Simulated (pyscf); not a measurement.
# Insertion: H₂As–GaH–AsH₂ + silylene (SiH₂) [singlet] → H₃Si–AsH–GaH–AsH₂

Gas phase, singlet surface, charge 0. Bonds broken: As1–H4. Bonds formed: As1–Si9, H4–Si9. PySCF, gas phase, ωB97X-D3(BJ)/def2-SVP geometries.

Transition state (Å):

```xyz
11

As     0.0814    -1.1132     0.4676
Ga     0.4078     0.9741    -0.7194
As     0.5932     3.0188     0.5116
H     -0.8485    -1.2242    -1.1336
H     -0.8821    -0.5140     1.4734
H      0.6527     0.9085    -2.2671
H     -0.5830     2.6785     1.4094
H     -0.2546     3.7803    -0.4920
Si    -1.6611    -2.5424    -0.5302
H     -2.7249    -1.7107    -1.2007
H     -0.9516    -3.2410    -1.6552
```

One imaginary mode, 693i cm⁻¹; descent along it reached the two sides named, in the forms told below.

```
bond     change  reactant side (Å)  saddle  product side
-------  ------  -----------------  ------  ------------
As1–H4   breaks              1.567   1.855           3.2
As1–Si9   forms                2.7   2.465         2.349
H4–Si9    forms              2.040   1.662         1.488
```

Electronic energies relative to the separated reactants (kcal/mol):

| level | barrier | reaction energy | reverse barrier |
|---|---|---|---|
| ωB97X-D3(BJ)/def2-TZVP | -7.7 | -74.4 | 66.6 |
| PBE/def2-TZVP | -13.7 | -65.6 | 51.9 |
| r²SCAN/def2-TZVP | -13.3 | -70.8 | 57.6 |
| B3LYP-D3(BJ)/def2-TZVP | -6.2 | -64.3 | 58.0 |
| PBE0-D3(BJ)/def2-TZVP | -12.1 | -70.4 | 58.3 |
| M06-2X/def2-TZVP | -5.8 | -65.5 | 59.7 |
| ωB97M-D3(BJ)/def2-TZVP | -2.5 | -63.4 | 60.9 |
| HF/def2-TZVP | 17.1 | -55.2 | 72.3 |

With ωB97M-D3(BJ)/def2-TZVP energies and thermal terms (ideal gas, 1 atm, RRHO with modes under 100 cm⁻¹ raised to 100, one conformer, R ln 2 for chiral ones without a mode under 150 cm⁻¹), in kcal/mol:

```
T (K)   ΔH‡   ΔG‡     ΔH     ΔG
-----  ----  ----  -----  -----
298    -1.9   9.2  -60.2  -48.7
600    -1.7  20.4  -59.8  -37.2
900    -1.1  31.4  -58.9  -26.1
1200   -0.4  42.1  -58.0  -15.3
```

On the reactant side the descent ends in an adduct with a As–Si contact, 14.1 kcal/mol under the separated species and 6.3 kcal/mol under the saddle at ωB97X-D3(BJ)/def2-TZVP. At ωB97X-D3(BJ)/def2-TZVP, PBE, r²SCAN, B3LYP-D3(BJ), PBE0-D3(BJ), M06-2X, ωB97M-D3(BJ) the saddle lies under the separated reactants, which points to a path from their complex (located at ωB97X-D3(BJ) alone). What is counted as formed (As–Si) is already present as a longer contact in the reactant adduct; forming that adduct is a step of its own. In H₃Si–AsH–GaH–AsH₂ the Ga and Si atoms, both bonded to the same As, also lie in close contact; this is no dative bond from Si, which has no lone pair there. One saddle was located; it need not be the lowest between these sides. Elements up to Kr have no core potential and no relativistic terms here.
